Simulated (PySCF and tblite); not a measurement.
Results of a calculation; reference values are marked as such.
3 constitutional isomers of C₅H₁₂:

| isomer | SMILES |
| --- | --- |
| A | [CH3:1][C:2]([CH3:3])([CH3:4])[CH3:5] |
| B | [CH3:1][CH2:2][CH2:3][CH2:4][CH3:5] |
| C | [CH3:1][CH2:2][CH:3]([CH3:4])[CH3:5] |

Each isomer is a Boltzmann average at 298.15 K over at most 6 conformers: GFN2-xTB geometries, energies PBE0/def2-TZVP (IEF-PCM, chloroform) (D3(BJ) added where defined), GFN2-xTB thermal terms. Programs: PySCF with density fitting and tblite.

(1) Rank the isomers by free energy at 298.15 K.

Answers

(1) 
| isomer | ΔG (kcal/mol) | ΔE, lowest conformer | conformers | largest weight % | rms dipole (D) |
| --- | --- | --- | --- | --- | --- |
| A | 0.0 | 0.0 | 1 | 100 | 0.00 |
| C | 0.4 | 2.2 | 2 | 89 | 0.11 |
| B | 1.3 | 2.8 | 4 | 48 | 0.09 |

Time and hardware: the run behind this (17 atoms in its input) needed 3.5 min of wall time on one thread of Arm Neoverse V2, with a peak memory of 1.2 GiB. The host was shared with other jobs.
